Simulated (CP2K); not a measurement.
**C5H12O (neopentyl alcohol): a first try and a second**

Wanted: energy and forces of C5H12O (neopentyl alcohol), GFN1-xTB.

The results are computed with CP2K 2026.2.

3 further runs of the same task are left out: 1 that didn't finish, 2 set aside as unsound or not needed.

### Step 1. The system as given

C5H12O: 18 atoms, total charge 0, spin state singlet. SMILES: `CC(C)(C)CO`. Geometry: relaxed at GFN2-xTB. This is one conformer, not always the lowest.

Some bond lengths: C1–C2 1.529 Å, C2–C3 1.529 Å, C2–C4 1.532 Å, C2–C5 1.543 Å, C5–O6 1.406 Å, C1–H7 1.087 Å, C1–H8 1.087 Å, C1–H9 1.088 Å, C3–H10 1.088 Å, C3–H11 1.087 Å, C3–H12 1.088 Å, C4–H13 1.089 Å, C4–H14 1.089 Å, C4–H15 1.087 Å, C5–H16 1.101 Å, C5–H17 1.092 Å. Some angles: C1–C2–C3 110.1°, C1–C2–C4 109.7°, C1–C2–C5 109.2°, C3–C2–C4 109.4°, C3–C2–C5 108.4°, C4–C2–C5 110.1°, C2–C5–O6 114.2°, C2–C1–H7 110.4°, C2–C1–H8 110.1°, C2–C1–H9 110.6°.

### Step 2. Try one

Contents of molecule.xyz:

```xyz
18

C     -0.350770    -1.376500     0.652090
C      0.142820    -0.075280     0.018110
C      1.644470     0.088560     0.257500
C     -0.131790    -0.098830    -1.489180
C      1.994470     0.088560     0.257500
O     -1.984390     1.093990     0.511390
H     -0.058040    -1.423880     1.698230
H     -1.435540    -1.429170     0.599650
H      0.067860    -2.237440     0.136030
H      2.014440     0.992650    -0.221490
H      2.185310    -0.762050    -0.150120
H      1.858250     0.153110     1.321880
H      0.109500     0.862140    -1.941090
H     -1.174770    -0.333410    -1.694300
H      0.478860    -0.861440    -1.966820
H     -0.172960     2.056500     0.276870
H     -0.422390     1.097060     1.750890
H     -2.183000     1.138010    -0.430850
```

Contents of job.inp:

```
&GLOBAL
 PROJECT_NAME job
 RUN_TYPE ENERGY_FORCE
 PRINT_LEVEL MEDIUM
&END GLOBAL

&FORCE_EVAL
 METHOD QS
 &DFT
  &QS
   METHOD XTB
   EPS_DEFAULT 1.0E-10
   &XTB
    GFN_TYPE 1
    CHECK_ATOMIC_CHARGES F
   &END XTB
  &END QS
  &POISSON
   PERIODIC NONE
   POISSON_SOLVER ANALYTIC
  &END POISSON
  &SCF
   SCF_GUESS ATOMIC
   EPS_SCF 1.0E-07
   MAX_SCF 89
   ADDED_MOS 8
   &DIAGONALIZATION
    ALGORITHM STANDARD
   &END DIAGONALIZATION
   &MIXING
    METHOD BROYDEN_MIXING
    ALPHA 0.4
    NBUFFER 8
   &END MIXING
   &SMEAR ON
    METHOD FERMI_DIRAC
    ELECTRONIC_TEMPERATURE [K] 300
   &END SMEAR
  &END SCF
  &PRINT
   &MOMENTS
    PERIODIC F
    REFERENCE COM
    MAX_MOMENT 1
   &END MOMENTS
   &MO ON
    ENERGIES T
    OCCUPATION_NUMBERS T
    NDIGITS 6
    &EACH
     QS_SCF 0
    &END EACH
    ADD_LAST NUMERIC
   &END MO
   &HIRSHFELD OFF
   &END HIRSHFELD
  &END PRINT
 &END DFT
 &SUBSYS
  &CELL
   ABC 20.4 20.3 19.7
   PERIODIC NONE
  &END CELL
  &TOPOLOGY
   COORD_FILE_NAME molecule.xyz
   COORD_FILE_FORMAT XYZ
   &CENTER_COORDINATES
   &END CENTER_COORDINATES
  &END TOPOLOGY
 &END SUBSYS
 &PRINT
  &FORCES ON
  &END FORCES
 &END PRINT
&END FORCE_EVAL
```

Launch:

```
$ OMP_NUM_THREADS=1 cp2k.psmp -i job.inp > job.out 2>&1
```

Standard output:

```text
CP2K| version string:                                       CP2K version 2026.2
 CP2K| Input file name                                                   job.inp

[... 51 lines left out ...]
 xTB| tblite SCC mixer max weight:                                     1.000E+05
[... 85 lines left out ...]
 *** WARNING in particle_methods.F:720 :: The distance between the atoms 3 ***
[... 144 lines left out ...]
  Core Hamiltonian energy:                                    -21.33491710178378
[... 1 line left out ...]
  Electronic energy:                                            0.26190229929876
[... 1 line left out ...]
  Dispersion energy:                                           -0.00751123360180
[... 2 lines left out ...]
  Fermi energy:                                                -0.27295677880713
[... 1 line left out ...]
  Total energy:                                                -5.89964242695606
  Total energy (extrapolated to T->0):                         -5.89898715110610

 *******************************************************************************
 *   ___                                                                       *
 *  /   \                                                                      *
 * [ABORT]                                                                     *
 *  \___/     SCF run NOT converged. To continue the calculation regardless,   *
 *    |             please set the keyword IGNORE_CONVERGENCE_FAILURE.         *
 *  O/|                                                                        *
 * /| |                                                                        *
 * / \                                                            qs_scf.F:702 *
 *******************************************************************************

 ===== Routine Calling Stack =====

            4 scf_env_do_scf
            3 qs_energies
            2 qs_forces
            1 CP2K
```

Run time: 1.4 s. Hardware: 1 thread of AMD EPYC 7R43 (Zen 3), shared host; peak memory 0.19 GiB.

### Step 3. Reading the log

No converged result was reached.

The log says `\___/     SCF run NOT converged. To continue the calculation regardless,`. Cause: two atoms lie on top of or far too near each other. As the program read them, the closest atoms are 0.35 Å apart, against 0.96 Å in the sound input.

### Step 4. The mended input

molecule.xyz: that of step 2 with these lines changed.

```diff
@@ -6,3 +6,3 @@
 C     -0.131790    -0.098830    -1.489180
-C      1.994470     0.088560     0.257500
+C     -0.587850     1.115980     0.671210
 O     -1.984390     1.093990     0.511390
```

Contents of calc.inp:

```
&GLOBAL
   PROJECT_NAME calc
   RUN_TYPE ENERGY_FORCE
   PRINT_LEVEL LOW
&END GLOBAL

&FORCE_EVAL
   METHOD Quickstep
   &DFT
      &QS
         METHOD XTB
         EPS_DEFAULT 1.0E-10
         &XTB
            GFN_TYPE 1
            CHECK_ATOMIC_CHARGES F
         &END XTB
      &END QS
      ! no periodic images
      &POISSON
         PERIODIC NONE
         POISSON_SOLVER ANALYTIC
      &END POISSON
      &SCF
         SCF_GUESS ATOMIC
         EPS_SCF 1.0E-08
         MAX_SCF 80
         ADDED_MOS 8
         MAX_DIIS 8
         &DIAGONALIZATION
            ALGORITHM STANDARD
         &END DIAGONALIZATION
         &MIXING
            METHOD BROYDEN_MIXING
            ALPHA 0.4
            NBUFFER 8
         &END MIXING
         &SMEAR ON
            METHOD FERMI_DIRAC
            ELECTRONIC_TEMPERATURE [K] 300
         &END SMEAR
      &END SCF
      &PRINT
         &MOMENTS
            PERIODIC F
            REFERENCE COM
            MAX_MOMENT 1
         &END MOMENTS
         &MO ON
            ENERGIES T
            OCCUPATION_NUMBERS T
            NDIGITS 6
            &EACH
               QS_SCF 0
            &END EACH
            ADD_LAST NUMERIC
         &END MO
         &HIRSHFELD OFF
         &END HIRSHFELD
      &END PRINT
   &END DFT
   &SUBSYS
      ! vacuum box
      &CELL
         ABC 20.4 20.3 19.7
         PERIODIC NONE
      &END CELL
      &TOPOLOGY
         COORD_FILE_NAME molecule.xyz
         COORD_FILE_FORMAT XYZ
         &CENTER_COORDINATES
         &END CENTER_COORDINATES
      &END TOPOLOGY
   &END SUBSYS
   &PRINT
      &FORCES ON
      &END FORCES
   &END PRINT
&END FORCE_EVAL
```

Launch:

```
$ OMP_NUM_THREADS=1 cp2k.psmp calc.inp > calc.out
```

Standard output:

```text
CP2K| version string:                                       CP2K version 2026.2
[...]
 GLOBAL| Method name                                                        CP2K
[...]
 GLOBAL| Run type                                                   ENERGY_FORCE
[...]
                             - Atoms:                                         18
[...]
                             - Spherical basis functions:                     48
[...]
 Number of electrons:                                                         38
[...]
     1 NoMix/Diag. 0.40E+00    0.0     0.52524097       -21.6891870430 -2.17E+01
[...]
    63 Broy./Diag. 0.40E+00    0.0     8.5992E-09       -21.7622500723  2.77E-09
  *** SCF run converged in    63 steps ***
[...]
  Fermi energy:                                                -0.17180890503053
[...]
 TB_DIPOLE| Moment [Debye]          1.24445045      -0.09754099      -1.19609009
 TB_DIPOLE| Derivative [a.u.]       0.00000000       0.00000000       0.00000000
[...]
 ENERGY| Total FORCE_EVAL ( QS ) energy [hartree]            -21.762250081532006
 FORCES| Atomic forces [hartree/bohr]
 FORCES|   Atom     x               y               z               |f|
 FORCES|      1 -3.08415795E-04 -1.10576423E-03  4.17530115E-04   1.22154257E-03
 FORCES|      2 -3.32429705E-03  8.77076978E-04 -3.46388846E-04   3.45545947E-03
 FORCES|      3  1.06140535E-03  1.89994852E-04  2.97087382E-04   1.11845441E-03
 FORCES|      4  3.99232182E-04 -4.06265497E-04 -1.39039528E-03   1.50254352E-03
 FORCES|      5  2.61102329E-03  3.00369999E-03  4.07852466E-03   5.69859804E-03
 FORCES|      6 -1.79863548E-03 -3.11153852E-03 -4.28580008E-03   5.59328561E-03
 FORCES|      7  7.61122003E-04 -4.30271064E-05  2.27861165E-03   2.40275448E-03
 FORCES|      8 -2.18936540E-03  7.17499806E-06 -6.43695328E-04   2.28204207E-03
 FORCES|      9  7.00441042E-04 -1.61544815E-03 -8.38066363E-04   1.95003733E-03
 FORCES|     10  4.62073773E-04  1.75968198E-03 -1.06048757E-03   2.10585534E-03
 FORCES|     11  1.13520343E-03 -1.64594942E-03 -8.19262799E-04   2.16079334E-03
 FORCES|     12  2.43363274E-04 -4.32805171E-05  2.25710570E-03   2.27060015E-03
 FORCES|     13 -4.51355714E-05  1.42541872E-03 -3.11817799E-04   1.45982399E-03
[...]
```

Run time: 1.4 s. Hardware: 1 thread of AMD EPYC 7R43 (Zen 3), shared host; peak memory 0.19 GiB.

### Step 5. Summary of results

Level: GFN1-xTB.

```
                                 quantity          value
                             total energy   -21.76225 Eh
dipole moment (from atomic charges alone)         1.73 D
                              HOMO energy      -12.12 eV
                              LUMO energy       -3.80 eV
                            HOMO–LUMO gap        8.32 eV
                        dispersion energy  -18.04 kJ/mol
                 largest force on an atom     0.293 eV/Å
```

**Reading.** The dipole comes from point charges on the atoms alone, without atomic dipoles, so it is partial. The largest force is 0.29 eV/Å: the shape isn't a stationary point for this species at this level.
